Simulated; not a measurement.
Input (r2SCAN0/def2-TZVPD):

Input:
```yaml
crystal:
  periodic: [false, false, false]
  atoms:
    - {symbol: F, position_ang: [-0.02225252, 1.11779558, -0.29098290]}
    - {symbol: O, position_ang: [0.18529947, -0.00260891, 0.50398691]}
    - {symbol: F, position_ang: [-0.07464433, -1.11750055, -0.28329124]}
    - {symbol: H, position_ang: [-0.61032413, 0.01821598, 1.13657204]}
basis:
  gaussian:
    orbitals: def2-TZVPD
hamiltonian:
  xc: {name: r2SCAN0}
total_charge: 1
output: {forces: true}
```

Output:

```
Functional definition: r2SCAN0
integrals: 0.03 GiB planned
629 factors; their error is unknown
mean field: 0.39 GiB planned
mean field evaluation 1: about -7474.2217 eV, gradient 5.1e1 eV
mean field evaluation 2: about -7470.4186 eV, gradient 7.3e1 eV
mean field evaluation 4: about -7477.6076 eV, gradient 2.6e0 eV
mean field evaluation 8: about -7477.6279 eV, gradient 3.3e-2 eV
mean field evaluation 16: about -7477.6279 eV, gradient 6.4e-5 eV
mean field -7477.62787953 eV, -274.7977560546 hartree, gradient 6.4e-5 eV, S^2 0.000000; 0 other end points of the search recorded, 0 dependent functions left out
the calculation of the forces begins
reference -7477.62788747 eV, -274.7977563463 hartree; 13, 13 occupied and 116, 116 virtual orbitals, 629 factors
Total energy: -7477.62788747 eV, -274.7977563463 hartree
Atom 0 at    -0.022253     1.117796    -0.290983 Å, force     0.108820    -0.936580     0.550066 eV/Å
Atom 1 at     0.185299    -0.002609     0.503987 Å, force    -0.502061     0.008873    -0.841099 eV/Å
Atom 2 at    -0.074644    -1.117501    -0.283291 Å, force     0.152669     0.934214     0.543629 eV/Å
Atom 3 at    -0.610324     0.018216     1.136572 Å, force     0.240572    -0.006508    -0.252595 eV/Å
Dipole moment:    -0.275703     0.008378     0.556704 e Å
```
